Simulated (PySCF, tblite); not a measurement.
# C₆H₆: diradical character, part 2 of 4

tblite 0.8.0 and PySCF 2.14.0. Atoms count from 0. Earlier steps stand in the parts before.

## 9. Diradical character (C6H6 (triplet)): PBE0/def2-SVP, geometry of multiplicity 1

The job: settings as JSON, then the geometry in Å.

```
{"job": {"kind": "bs", "xc": "PBE0", "basis": "def2-SVP", "rks": true, "grid": 1}, "charge": 0, "high_spin_multiplicity": 3}
C      1.958691    -0.029023     0.485624
C      0.654461    -0.009642     0.159445
C     -0.235294    -1.171607     0.020770
C     -1.463184    -0.712109    -0.318246
C     -1.418330     0.754314    -0.411826
C     -0.163411     1.177340    -0.128793
H      2.537842     0.895070     0.563402
H      2.480708    -0.969327     0.682597
H      0.070222    -2.206681     0.170956
H     -2.353658    -1.316509    -0.496757
H     -2.270881     1.384355    -0.669271
H      0.205233     2.202549    -0.110052
```

With the program's defaults for keys left out, this is: PBE0/def2-SVP high-spin, broken-symmetry and restricted single points, gas phase.

What it wrote:

```text
high-spin state, multiplicity 3
final grid: 45912 points
cycle   1  E = -231.6582935798  dE = -2.415e-02  |g| = 6.111e-02  |ddm| = 7.020e-01
cycle   2  E = -231.6599018794  dE = -1.608e-03  |g| = 5.633e-02  |ddm| = 1.565e-01
cycle   3  E = -231.6617975152  dE = -1.896e-03  |g| = 1.103e-02  |ddm| = 7.555e-02
cycle   4  E = -231.6619900230  dE = -1.925e-04  |g| = 9.334e-03  |ddm| = 2.949e-02
cycle   5  E = -231.6620696383  dE = -7.962e-05  |g| = 1.705e-03  |ddm| = 1.896e-02
cycle   6  E = -231.6620732738  dE = -3.636e-06  |g| = 7.520e-04  |ddm| = 4.307e-03
cycle   7  E = -231.6620737061  dE = -4.323e-07  |g| = 4.246e-04  |ddm| = 1.797e-03
cycle   8  E = -231.6620738322  dE = -1.261e-07  |g| = 1.144e-04  |ddm| = 5.668e-04
cycle   9  E = -231.6620738441  dE = -1.186e-08  |g| = 9.863e-05  |ddm| = 3.337e-04
cycle  10  E = -231.6620738513  dE = -7.196e-09  |g| = 4.222e-05  |ddm| = 2.002e-04
converged SCF energy = -231.6620738513

broken-symmetry state, M_S = 0, start: spins of the second site flipped
final grid: 45912 points
cycle   1  E = -231.7168668381  dE = -8.164e-02  |g| = 1.864e-01  |ddm| = 1.045e+00
cycle   2  E = -231.6731536132  dE =  4.371e-02  |g| = 3.451e-01  |ddm| = 6.351e-01
cycle   3  E = -231.7417546986  dE = -6.860e-02  |g| = 4.779e-02  |ddm| = 3.735e-01
cycle   4  E = -231.7426792193  dE = -9.245e-04  |g| = 2.349e-02  |ddm| = 5.898e-02
cycle   5  E = -231.7430510563  dE = -3.718e-04  |g| = 9.597e-03  |ddm| = 3.833e-02
cycle   6  E = -231.7431371022  dE = -8.605e-05  |g| = 3.959e-03  |ddm| = 1.464e-02
cycle   7  E = -231.7431924762  dE = -5.537e-05  |g| = 2.087e-03  |ddm| = 1.362e-02
cycle   8  E = -231.7432261460  dE = -3.367e-05  |g| = 1.011e-03  |ddm| = 1.492e-02
cycle   9  E = -231.7432346685  dE = -8.523e-06  |g| = 5.322e-04  |ddm| = 8.121e-03
cycle  10  E = -231.7432366895  dE = -2.021e-06  |g| = 3.354e-04  |ddm| = 3.834e-03
cycle  11  E = -231.7432372241  dE = -5.346e-07  |g| = 1.720e-04  |ddm| = 2.143e-03
cycle  12  E = -231.7432373076  dE = -8.344e-08  |g| = 1.067e-04  |ddm| = 9.378e-04
cycle  13  E = -231.7432373178  dE = -1.029e-08  |g| = 5.661e-05  |ddm| = 2.513e-04
cycle  14  E = -231.7432373198  dE = -1.995e-09  |g| = 3.206e-05  |ddm| = 1.048e-04
converged SCF energy = -231.7432373198

<S^2> high spin = 2.0284, broken symmetry = 0.0000
E(HS) - E(BS) = 17813.32 cm-1
J_noodleman = -17813.32 cm-1
J_unprojected = -8906.66 cm-1
J_yamaguchi = -8782.15 cm-1

restricted closed-shell singlet
final grid: 45912 points
cycle   1  E = -231.6129922293  dE =  8.432e-02  |g| = 6.680e-01  |ddm| = 1.156e+00
cycle   2  E = -231.3106857286  dE =  3.023e-01  |g| = 1.145e+00  |ddm| = 2.001e+00
cycle   3  E = -231.7388888506  dE = -4.282e-01  |g| = 1.240e-01  |ddm| = 1.378e+00
cycle   4  E = -231.7406922568  dE = -1.803e-03  |g| = 9.782e-02  |ddm| = 2.310e-01
cycle   5  E = -231.7432158575  dE = -2.524e-03  |g| = 8.705e-03  |ddm| = 1.030e-01
cycle   6  E = -231.7432356222  dE = -1.976e-05  |g| = 2.346e-03  |ddm| = 1.273e-02
cycle   7  E = -231.7432372712  dE = -1.649e-06  |g| = 3.568e-04  |ddm| = 3.087e-03
cycle   8  E = -231.7432373204  dE = -4.917e-08  |g| = 4.177e-05  |ddm| = 6.640e-04
cycle   9  E = -231.7432373209  dE = -5.672e-10  |g| = 1.505e-05  |ddm| = 8.418e-05
converged SCF energy = -231.7432373209
```

Wall time 42 s (1 thread of Intel Xeon at 2.50GHz, shared host); peak memory 0.49 GiB.

The broken-symmetry state collapsed to a closed shell, so its J has no meaning.

Key values:

```
                   quantity           value
closed shell less high spin  -50.9 kcal/mol
```

## 10. Diradical character (C6H6 (triplet)): BP86/def2-SVP, geometry of multiplicity 1

The job, as its differences from that of step 9:

```diff
@@ -1,2 +1,2 @@
-{"job": {"kind": "bs", "xc": "PBE0", "basis": "def2-SVP", "rks": true, "grid": 1}, "charge": 0, "high_spin_multiplicity": 3}
+{"job": {"kind": "bs", "xc": "BP86", "basis": "def2-SVP", "rks": true, "grid": 1}, "charge": 0, "high_spin_multiplicity": 3}
 C      1.958691    -0.029023     0.485624
```

With the program's defaults for keys left out, this is: BP86/def2-SVP high-spin, broken-symmetry and restricted single points, gas phase.

What it wrote:

```text
high-spin state, multiplicity 3
final grid: 45912 points
cycle   1  E = -231.9288746446  dE = -4.082e-02  |g| = 8.632e-02  |ddm| = 1.128e+00
cycle   2  E = -231.9270978199  dE =  1.777e-03  |g| = 1.105e-01  |ddm| = 2.511e-01
cycle   3  E = -231.9341282716  dE = -7.030e-03  |g| = 1.422e-02  |ddm| = 1.557e-01
cycle   4  E = -231.9342114071  dE = -8.314e-05  |g| = 1.179e-02  |ddm| = 2.943e-02
cycle   5  E = -231.9342954166  dE = -8.401e-05  |g| = 2.771e-03  |ddm| = 1.677e-02
cycle   6  E = -231.9342972324  dE = -1.816e-06  |g| = 2.282e-03  |ddm| = 6.169e-03
cycle   7  E = -231.9342996221  dE = -2.390e-06  |g| = 1.118e-03  |ddm| = 4.090e-03
cycle   8  E = -231.9343002639  dE = -6.418e-07  |g| = 3.171e-04  |ddm| = 1.747e-03
cycle   9  E = -231.9343003491  dE = -8.520e-08  |g| = 8.498e-05  |ddm| = 3.810e-04
cycle  10  E = -231.9343003507  dE = -1.624e-09  |g| = 6.183e-05  |ddm| = 1.687e-04
converged SCF energy = -231.9343003507

broken-symmetry state, M_S = 0, start: spins of the second site flipped
final grid: 45912 points
cycle   1  E = -231.9871388007  dE = -7.012e-02  |g| = 2.077e-01  |ddm| = 1.041e+00
cycle   2  E = -231.8137202204  dE =  1.734e-01  |g| = 5.672e-01  |ddm| = 9.032e-01
cycle   3  E = -232.0133554246  dE = -1.996e-01  |g| = 1.003e-01  |ddm| = 6.356e-01
cycle   4  E = -232.0171040840  dE = -3.749e-03  |g| = 4.905e-02  |ddm| = 1.323e-01
cycle   5  E = -232.0184912005  dE = -1.387e-03  |g| = 1.961e-02  |ddm| = 7.410e-02
cycle   6  E = -232.0187043773  dE = -2.132e-04  |g| = 3.358e-03  |ddm| = 2.412e-02
cycle   7  E = -232.0187209982  dE = -1.662e-05  |g| = 1.205e-03  |ddm| = 9.142e-03
cycle   8  E = -232.0187247733  dE = -3.775e-06  |g| = 5.690e-04  |ddm| = 5.334e-03
cycle   9  E = -232.0187251513  dE = -3.780e-07  |g| = 2.934e-04  |ddm| = 1.471e-03
cycle  10  E = -232.0187252282  dE = -7.689e-08  |g| = 2.289e-04  |ddm| = 7.977e-04
cycle  11  E = -232.0187252594  dE = -3.122e-08  |g| = 1.128e-04  |ddm| = 3.860e-04
cycle  12  E = -232.0187252705  dE = -1.114e-08  |g| = 4.734e-05  |ddm| = 2.439e-04
cycle  13  E = -232.0187252721  dE = -1.539e-09  |g| = 2.723e-05  |ddm| = 1.009e-04
converged SCF energy = -232.0187252721

<S^2> high spin = 2.0116, broken symmetry = 0.0000
E(HS) - E(BS) = 18529.13 cm-1
J_noodleman = -18529.13 cm-1
J_unprojected = -9264.56 cm-1
J_yamaguchi = -9211.36 cm-1

restricted closed-shell singlet
final grid: 45912 points
cycle   1  E = -231.7481749106  dE =  2.295e-01  |g| = 9.206e-01  |ddm| = 1.442e+00
cycle   2  E = -230.7683716391  dE =  9.798e-01  |g| = 1.874e+00  |ddm| = 3.413e+00
cycle   3  E = -231.9776294328  dE = -1.209e+00  |g| = 3.862e-01  |ddm| = 2.608e+00
cycle   4  E = -231.9969376787  dE = -1.931e-02  |g| = 2.807e-01  |ddm| = 6.903e-01
cycle   5  E = -232.0166917582  dE = -1.975e-02  |g| = 8.342e-02  |ddm| = 3.483e-01
cycle   6  E = -232.0186963126  dE = -2.005e-03  |g| = 1.020e-02  |ddm| = 8.274e-02
cycle   7  E = -232.0187219330  dE = -2.562e-05  |g| = 3.482e-03  |ddm| = 1.624e-02
cycle   8  E = -232.0187250771  dE = -3.144e-06  |g| = 8.424e-04  |ddm| = 5.357e-03
cycle   9  E = -232.0187252666  dE = -1.895e-07  |g| = 1.238e-04  |ddm| = 1.247e-03
cycle  10  E = -232.0187252722  dE = -5.586e-09  |g| = 3.608e-05  |ddm| = 2.313e-04
converged SCF energy = -232.0187252722
```

It took 67 s on 1 thread of Intel Xeon at 2.50GHz, shared host; peak memory 0.49 GiB.

The broken-symmetry state collapsed to a closed shell, so its J has no meaning.

From this job:

```
                   quantity           value
closed shell less high spin  -53.0 kcal/mol
```

## 11. Diradical character (C6H6 (triplet)): CASSCF and SC-NEVPT2/def2-SVP (4,4), geometry of multiplicity 1

The job, as its differences from that of step 10:

```diff
@@ -1,2 +1,2 @@
-{"job": {"kind": "bs", "xc": "BP86", "basis": "def2-SVP", "rks": true, "grid": 1}, "charge": 0, "high_spin_multiplicity": 3}
+{"job": {"kind": "cas", "basis": "def2-SVP", "active": "natural", "max": 8, "thr": 0.05}, "charge": 0, "high_spin_multiplicity": 3}
 C      1.958691    -0.029023     0.485624
```

With the program's defaults for keys left out, this is: CASSCF and SC-NEVPT2/def2-SVP spin states, gas phase.

What it wrote:

```text
start orbitals: natural orbitals of the high-spin HF determinant (converged)
active space: 4 electrons in 4 orbitals, 19 closed; orbitals optimised for multiplicities 3 1
macro   0  E = -230.4491857467  dE =  0.000e+00  |g| = 1.827e-01
macro   1  E = -230.4585649581  dE = -9.379e-03  |g| = 8.410e-02
macro   2  E = -230.4624048302  dE = -3.840e-03  |g| = 4.793e-02
macro   3  E = -230.4629203241  dE = -5.155e-04  |g| = 1.778e-02
macro   4  E = -230.4630229553  dE = -1.026e-04  |g| = 6.883e-03
macro   5  E = -230.4630287000  dE = -5.745e-06  |g| = 2.788e-03
macro   6  E = -230.4630298736  dE = -1.174e-06  |g| = 6.881e-04
macro   7  E = -230.4630299387  dE = -6.514e-08  |g| = 2.348e-04
CASSCF converged, mean energy = -230.4630299387
2S+1 = 3  root 0  E(CAS) = -230.41664080  E(NEVPT2) = -231.16999175  occupations 1.932 1.002 1.000 0.066
2S+1 = 3  root 1  E(CAS) = -230.36072012  E(NEVPT2) = -231.12342330  occupations 1.951 1.010 1.000 0.039
2S+1 = 1  root 0  E(CAS) = -230.50941907  E(NEVPT2) = -231.26338081  occupations 1.933 1.909 0.110 0.048
2S+1 = 1  root 1  E(CAS) = -230.35917076  E(NEVPT2) = -231.13628033  occupations 1.964 1.000 0.999 0.037
2S+1 = 1  root 2  E(CAS) = -230.20184817  E(NEVPT2) = -231.04842362  occupations 1.677 1.220 1.074 0.029
D(spin-spin) = -0.0713 cm-1, E/D = 0.287
D(spin-orbit) = 0.0000 cm-1, D(total) = -0.0713 cm-1, E/D = 0.287
```

Run time: 16 s. Hardware: 1 thread of Intel Xeon at 2.50GHz, shared host; peak memory 0.49 GiB.

From this job:

```
                   quantity           value
low less high spin (NEVPT2)  -58.6 kcal/mol
         diradical index y0            0.11
               zero-field D     -0.071 cm⁻¹
```

## 12. Diradical character (C₆H₆ (triplet)): PBE0/def2-SVP, other SCF options, geometry of multiplicity 1

The job, as its differences from that of step 11:

```diff
@@ -1,2 +1,2 @@
-{"job": {"kind": "cas", "basis": "def2-SVP", "active": "natural", "max": 8, "thr": 0.05}, "charge": 0, "high_spin_multiplicity": 3}
+{"job": {"kind": "bs", "xc": "PBE0", "basis": "def2-SVP", "rks": true, "grid": 1, "scf": {"level_shift": 0.3, "max_cycle": 80}}, "charge": 0, "high_spin_multiplicity": 3}
 C      1.958691    -0.029023     0.485624
```

Method: PBE0/def2-SVP high-spin, broken-symmetry and restricted single points, gas phase.

What it wrote:

```text
high-spin state, multiplicity 3
final grid: 45912 points
cycle   1  E = -231.6204484857  dE =  9.216e-01  |g| = 2.237e-01  |ddm| = 2.777e+00
cycle   2  E = -231.6512856387  dE = -3.084e-02  |g| = 1.219e-01  |ddm| = 3.907e-01
cycle   3  E = -231.6601157924  dE = -8.830e-03  |g| = 2.589e-02  |ddm| = 1.421e-01
cycle   4  E = -231.6612385808  dE = -1.123e-03  |g| = 1.436e-02  |ddm| = 6.587e-02
cycle   5  E = -231.6616947266  dE = -4.561e-04  |g| = 9.041e-03  |ddm| = 3.439e-02
cycle   6  E = -231.6619359465  dE = -2.412e-04  |g| = 5.160e-03  |ddm| = 2.531e-02
cycle   7  E = -231.6620278424  dE = -9.190e-05  |g| = 2.900e-03  |ddm| = 1.714e-02
cycle   8  E = -231.6620565060  dE = -2.866e-05  |g| = 1.768e-03  |ddm| = 8.519e-03
cycle   9  E = -231.6620674032  dE = -1.090e-05  |g| = 1.110e-03  |ddm| = 5.259e-03
cycle  10  E = -231.6620715256  dE = -4.122e-06  |g| = 6.660e-04  |ddm| = 3.287e-03
cycle  11  E = -231.6620729994  dE = -1.474e-06  |g| = 4.152e-04  |ddm| = 1.896e-03
cycle  12  E = -231.6620735334  dE = -5.340e-07  |g| = 2.537e-04  |ddm| = 1.133e-03
cycle  13  E = -231.6620737389  dE = -2.055e-07  |g| = 1.615e-04  |ddm| = 7.317e-04
cycle  14  E = -231.6620738116  dE = -7.273e-08  |g| = 1.082e-04  |ddm| = 4.408e-04
cycle  15  E = -231.6620738391  dE = -2.747e-08  |g| = 6.106e-05  |ddm| = 2.703e-04
cycle  16  E = -231.6620738484  dE = -9.306e-09  |g| = 3.662e-05  |ddm| = 1.607e-04
level shift removed, Fock matrix diagonalised once more
converged SCF energy = -231.6620738484

broken-symmetry state, M_S = 0, start: spins of the second site flipped
final grid: 45912 points
cycle   1  E = -231.6394968931  dE = -4.273e-03  |g| = 2.704e-02  |ddm| = 1.144e-01
cycle   2  E = -231.6410014666  dE = -1.505e-03  |g| = 1.652e-02  |ddm| = 6.099e-02
cycle   3  E = -231.6417444541  dE = -7.430e-04  |g| = 1.154e-02  |ddm| = 4.895e-02
cycle   4  E = -231.6420725769  dE = -3.281e-04  |g| = 5.894e-03  |ddm| = 3.153e-02
cycle   5  E = -231.6422133898  dE = -1.408e-04  |g| = 3.792e-03  |ddm| = 2.340e-02
cycle   6  E = -231.6422687248  dE = -5.533e-05  |g| = 2.530e-03  |ddm| = 1.378e-02
cycle   7  E = -231.6423012260  dE = -3.250e-05  |g| = 2.145e-03  |ddm| = 1.045e-02
cycle   8  E = -231.6423278629  dE = -2.664e-05  |g| = 2.328e-03  |ddm| = 7.683e-03
cycle   9  E = -231.6423491858  dE = -2.132e-05  |g| = 3.813e-03  |ddm| = 6.145e-03
cycle  10  E = -231.6423760820  dE = -2.690e-05  |g| = 5.272e-03  |ddm| = 6.090e-03
cycle  11  E = -231.6424017770  dE = -2.570e-05  |g| = 7.833e-03  |ddm| = 6.682e-03
cycle  12  E = -231.6424420462  dE = -4.027e-05  |g| = 9.906e-03  |ddm| = 7.290e-03
cycle  13  E = -231.6424933357  dE = -5.129e-05  |g| = 1.207e-02  |ddm| = 7.986e-03
cycle  14  E = -231.6425591665  dE = -6.583e-05  |g| = 1.451e-02  |ddm| = 8.969e-03
cycle  15  E = -231.6426511317  dE = -9.197e-05  |g| = 1.708e-02  |ddm| = 1.021e-02
cycle  16  E = -231.6427672282  dE = -1.161e-04  |g| = 2.002e-02  |ddm| = 1.139e-02
cycle  17  E = -231.6429248857  dE = -1.577e-04  |g| = 2.328e-02  |ddm| = 1.307e-02
cycle  18  E = -231.6431220675  dE = -1.972e-04  |g| = 2.710e-02  |ddm| = 1.464e-02
cycle  19  E = -231.6434151201  dE = -2.931e-04  |g| = 3.108e-02  |ddm| = 1.734e-02
cycle  20  E = -231.6437877746  dE = -3.727e-04  |g| = 3.589e-02  |ddm| = 1.968e-02
cycle  21  E = -231.6442606103  dE = -4.728e-04  |g| = 4.155e-02  |ddm| = 2.239e-02
cycle  22  E = -231.6448796324  dE = -6.190e-04  |g| = 4.775e-02  |ddm| = 2.541e-02
cycle  23  E = -231.6456757562  dE = -7.961e-04  |g| = 5.458e-02  |ddm| = 2.870e-02
cycle  24  E = -231.6466629120  dE = -9.872e-04  |g| = 6.233e-02  |ddm| = 3.220e-02
cycle  25  E = -231.6478430448  dE = -1.180e-03  |g| = 7.072e-02  |ddm| = 3.522e-02
cycle  26  E = -231.6493110702  dE = -1.468e-03  |g| = 7.961e-02  |ddm| = 3.875e-02
cycle  27  E = -231.6511644286  dE = -1.853e-03  |g| = 8.908e-02  |ddm| = 4.325e-02
cycle  28  E = -231.6533786144  dE = -2.214e-03  |g| = 9.922e-02  |ddm| = 4.726e-02
cycle  29  E = -231.6560327511  dE = -2.654e-03  |g| = 1.098e-01  |ddm| = 5.188e-02
cycle  30  E = -231.6590397211  dE = -3.007e-03  |g| = 1.201e-01  |ddm| = 5.417e-02
cycle  31  E = -231.6623044062  dE = -3.265e-03  |g| = 1.307e-01  |ddm| = 5.691e-02
cycle  32  E = -231.6666931644  dE = -4.389e-03  |g| = 1.398e-01  |ddm| = 6.499e-02
cycle  33  E = -231.6708744012  dE = -4.181e-03  |g| = 1.496e-01  |ddm| = 6.460e-02
cycle  34  E = -231.6741817040  dE = -3.307e-03  |g| = 1.597e-01  |ddm| = 5.860e-02
cycle  35  E = -231.6779546608  dE = -3.773e-03  |g| = 1.661e-01  |ddm| = 5.908e-02
cycle  36  E = -231.6814231375  dE = -3.468e-03  |g| = 1.717e-01  |ddm| = 5.385e-02
cycle  37  E = -231.6883196623  dE = -6.897e-03  |g| = 1.723e-01  |ddm| = 8.216e-02
cycle  38  E = -231.6940942254  dE = -5.775e-03  |g| = 1.724e-01  |ddm| = 6.985e-02
cycle  39  E = -231.6983777810  dE = -4.284e-03  |g| = 1.664e-01  |ddm| = 4.896e-02
cycle  40  E = -231.6999438901  dE = -1.566e-03  |g| = 1.676e-01  |ddm| = 3.412e-02
cycle  41  E = -231.7117139657  dE = -1.177e-02  |g| = 1.332e-01  |ddm| = 9.290e-02
cycle  42  E = -231.7264186647  dE = -1.470e-02  |g| = 8.033e-02  |ddm| = 1.468e-01
cycle  43  E = -231.7316143140  dE = -5.196e-03  |g| = 5.929e-02  |ddm| = 7.166e-02
cycle  44  E = -231.7369002546  dE = -5.286e-03  |g| = 3.081e-02  |ddm| = 9.814e-02
cycle  45  E = -231.7394024037  dE = -2.502e-03  |g| = 1.975e-02  |ddm| = 6.834e-02
cycle  46  E = -231.7406278693  dE = -1.225e-03  |g| = 1.458e-02  |ddm| = 4.412e-02
cycle  47  E = -231.7414671573  dE = -8.393e-04  |g| = 1.185e-02  |ddm| = 4.007e-02
cycle  48  E = -231.7421688421  dE = -7.017e-04  |g| = 9.982e-03  |ddm| = 4.615e-02
cycle  49  E = -231.7425159084  dE = -3.471e-04  |g| = 7.133e-03  |ddm| = 2.716e-02
cycle  50  E = -231.7427394813  dE = -2.236e-04  |g| = 5.913e-03  |ddm| = 2.245e-02
cycle  51  E = -231.7429520049  dE = -2.125e-04  |g| = 5.615e-03  |ddm| = 3.063e-02
cycle  52  E = -231.7430595220  dE = -1.075e-04  |g| = 4.243e-03  |ddm| = 1.764e-02
cycle  53  E = -231.7431345724  dE = -7.505e-05  |g| = 3.208e-03  |ddm| = 1.697e-02
cycle  54  E = -231.7431770465  dE = -4.247e-05  |g| = 2.476e-03  |ddm| = 1.182e-02
cycle  55  E = -231.7432052842  dE = -2.824e-05  |g| = 2.043e-03  |ddm| = 1.202e-02
cycle  56  E = -231.7432196463  dE = -1.436e-05  |g| = 1.598e-03  |ddm| = 7.182e-03
cycle  57  E = -231.7432278465  dE = -8.200e-06  |g| = 1.091e-03  |ddm| = 5.450e-03
cycle  58  E = -231.7432321939  dE = -4.347e-06  |g| = 8.279e-04  |ddm| = 4.089e-03
cycle  59  E = -231.7432345521  dE = -2.358e-06  |g| = 5.882e-04  |ddm| = 2.762e-03
cycle  60  E = -231.7432358221  dE = -1.270e-06  |g| = 3.998e-04  |ddm| = 1.906e-03
cycle  61  E = -231.7432365350  dE = -7.128e-07  |g| = 3.213e-04  |ddm| = 1.623e-03
cycle  62  E = -231.7432368983  dE = -3.634e-07  |g| = 2.330e-04  |ddm| = 1.055e-03
cycle  63  E = -231.7432371244  dE = -2.261e-07  |g| = 2.043e-04  |ddm| = 1.164e-03
cycle  64  E = -231.7432372336  dE = -1.092e-07  |g| = 1.545e-04  |ddm| = 7.301e-04
cycle  65  E = -231.7432372805  dE = -4.686e-08  |g| = 1.261e-04  |ddm| = 5.870e-04
cycle  66  E = -231.7432373003  dE = -1.982e-08  |g| = 9.357e-05  |ddm| = 3.674e-04
cycle  67  E = -231.7432373102  dE = -9.911e-09  |g| = 6.285e-05  |ddm| = 1.909e-04
level shift removed, Fock matrix diagonalised once more
converged SCF energy = -231.7432373102

<S^2> high spin = 2.0283, broken symmetry = 0.0000
E(HS) - E(BS) = 17813.32 cm-1
J_noodleman = -17813.32 cm-1
J_unprojected = -8906.66 cm-1
J_yamaguchi = -8782.18 cm-1

restricted closed-shell singlet
final grid: 45912 points
cycle   1  E = -231.7218450793  dE = -2.451e-02  |g| = 2.835e-01  |ddm| = 6.804e-01
cycle   2  E = -231.7316213573  dE = -9.776e-03  |g| = 2.003e-01  |ddm| = 4.599e-01
cycle   3  E = -231.7418475761  dE = -1.023e-02  |g| = 4.772e-02  |ddm| = 1.348e-01
cycle   4  E = -231.7429258090  dE = -1.078e-03  |g| = 1.290e-02  |ddm| = 4.727e-02
cycle   5  E = -231.7431370658  dE = -2.113e-04  |g| = 8.108e-03  |ddm| = 3.762e-02
cycle   6  E = -231.7432052584  dE = -6.819e-05  |g| = 5.005e-03  |ddm| = 1.698e-02
cycle   7  E = -231.7432265251  dE = -2.127e-05  |g| = 3.254e-03  |ddm| = 9.133e-03
cycle   8  E = -231.7432336609  dE = -7.136e-06  |g| = 2.082e-03  |ddm| = 4.883e-03
cycle   9  E = -231.7432361385  dE = -2.478e-06  |g| = 1.215e-03  |ddm| = 2.533e-03
cycle  10  E = -231.7432369240  dE = -7.855e-07  |g| = 7.301e-04  |ddm| = 1.335e-03
cycle  11  E = -231.7432371911  dE = -2.671e-07  |g| = 4.235e-04  |ddm| = 7.184e-04
cycle  12  E = -231.7432372747  dE = -8.360e-08  |g| = 2.628e-04  |ddm| = 3.966e-04
cycle  13  E = -231.7432373049  dE = -3.021e-08  |g| = 1.575e-04  |ddm| = 2.205e-04
cycle  14  E = -231.7432373152  dE = -1.036e-08  |g| = 9.604e-05  |ddm| = 1.257e-04
cycle  15  E = -231.7432373189  dE = -3.681e-09  |g| = 5.846e-05  |ddm| = 7.161e-05
level shift removed, Fock matrix diagonalised once more
converged SCF energy = -231.7432373189
```

Wall time 1.8 min (1 thread of Intel Xeon at 2.50GHz, shared host); peak memory 0.49 GiB.

The broken-symmetry state collapsed to a closed shell, so its J has no meaning.

Key values:

```
                   quantity           value
closed shell less high spin  -50.9 kcal/mol
```

## 13. Diradical character (C₆H₆ (-2) (triplet)): CASSCF and SC-NEVPT2/def2-SVP (2,2), other SCF options, geometry of multiplicity 1

The job, as its differences from that of step 12:

```diff
@@ -1,2 +1,2 @@
-{"job": {"kind": "bs", "xc": "PBE0", "basis": "def2-SVP", "rks": true, "grid": 1, "scf": {"level_shift": 0.3, "max_cycle": 80}}, "charge": 0, "high_spin_multiplicity": 3}
+{"job": {"kind": "cas", "basis": "def2-SVP", "active": "natural", "max": 8, "scf": {"max_cycle": 54}, "max_cycle": 30}, "charge": -2, "high_spin_multiplicity": 3}
 C      1.958691    -0.029023     0.485624
```

With the program's defaults for keys left out, this is: CASSCF and SC-NEVPT2/def2-SVP spin states, gas phase.

What it wrote:

```text
start orbitals: natural orbitals of the high-spin HF determinant (converged)
active space: 2 electrons in 2 orbitals, 21 closed; orbitals optimised for multiplicities 3 1
macro   0  E = -230.1119476075  dE =  0.000e+00  |g| = 1.814e-01
macro   1  E = -230.1163036193  dE = -4.356e-03  |g| = 9.118e-02
macro   2  E = -230.1175407464  dE = -1.237e-03  |g| = 2.076e-02
macro   3  E = -230.1176809655  dE = -1.402e-04  |g| = 1.086e-02
macro   4  E = -230.1177173931  dE = -3.643e-05  |g| = 5.554e-03
macro   5  E = -230.1177271018  dE = -9.709e-06  |g| = 2.834e-03
macro   6  E = -230.1177299080  dE = -2.806e-06  |g| = 1.221e-03
macro   7  E = -230.1177301842  dE = -2.763e-07  |g| = 4.952e-04
macro   8  E = -230.1177302231  dE = -3.888e-08  |g| = 1.928e-04
CASSCF converged, mean energy = -230.1177302231
2S+1 = 3  root 0  E(CAS) = -230.06114206  E(NEVPT2) = -230.86502509  occupations 1.000 1.000
2S+1 = 1  root 0  E(CAS) = -230.17431838  E(NEVPT2) = -230.99021927  occupations 1.933 0.067
2S+1 = 1  root 1  E(CAS) = -229.92004157  E(NEVPT2) = -230.83524560  occupations 1.000 1.000
2S+1 = 1  root 2  E(CAS) = -229.78217968  E(NEVPT2) = -230.71707496  occupations 1.933 0.067
D(spin-spin) = -0.1526 cm-1, E/D = 0.004
D(spin-orbit) = 0.0000 cm-1, D(total) = -0.1526 cm-1, E/D = 0.004
```

Wall time 14 s (1 thread of Intel Xeon at 2.50GHz, shared host); peak memory 0.49 GiB.

**Diagnosis.** The input is at fault (wrong charge), so its values are no properties of the molecule.

[end of part 2 of 4]
